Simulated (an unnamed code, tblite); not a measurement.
## Redistribution: C3H5F + C2H7N → C3H7N + C2H5F

Species: C3H5F `FC1CC1`, singlet; C2H7N (ethanamine) `CCN`, singlet; C3H7N (cyclopropylamine) `NC1CC1`, singlet; C2H5F `CCF`, singlet. The partners trade F for NH2; both sit on C, so the bond types are kept.

Shapes, held fixed at every level: PBE0-D4/def2-TZVP. Flexible molecules stand in one conformer, not always the lowest. Programs: unnamed code, tblite 0.8.0. The zero-point and thermal change to 298 K, harmonic and unscaled (PBE0-D4/def2-TZVP), is +1.2 kJ/mol.

**Question.** Estimate ΔH(298 K) of this reaction.

**Answer.** The highest level, CCSD(T)/CBS estimate, gives ΔH(298 K) = -16.5 kJ/mol; the levels span -16.5 to -3.4. The column of differences is taken from that level and isn't an error. No measured value is set beside it here. The CBS estimate extrapolates MP2 from def2-TZVPP and def2-QZVPP and adds CCSD(T) − MP2 in the triple-zeta set, cores frozen. Core time is wall time times threads, on shared x86 and Arm servers, and rough.

| level | kind | ΔH(298 K) (kJ/mol) | less CCSD(T)/CBS estimate | core time (sum over the molecules) |
| --- | --- | --- | --- | --- |
| GFN2-xTB | semi-empirical | -3.4 | +13.1 | – |
| SPW92/def2-TZVPP | LDA | -13.4 | +3.1 | 8.4 s |
| r2SCAN-D4/def2-TZVPP | meta-GGA | -14.1 | +2.4 | 30 s |
| B3LYP-D4/def2-TZVPP | global hybrid | -15.5 | +1.0 | 23 s |
| PBE0-D4/def2-TZVPP | global hybrid | -15.0 | +1.5 | 16 s |
| r2SCAN0-D4/def2-TZVPP | global hybrid | -15.2 | +1.3 | 28 s |
| CCSD(T)/def2-SVP | coupled cluster or CI | -15.6 | +0.9 | 14 s |
| CCSD/def2-TZVPP | coupled cluster or CI | -16.3 | +0.2 | – |
| CCSD(T)/CBS estimate | coupled cluster or CI | -16.5 | 0.0 | 7 min |

Run times, on various Arm Neoverse and Intel Xeon processors (where recorded): PBE0-D4/def2-TZVP vibrational analysis in the unnamed code (4 runs, 8 to 11 atoms), 30 to 63 s each on 2 to 4 threads. Some hosts were shared with other jobs. The unnamed code was a development build.
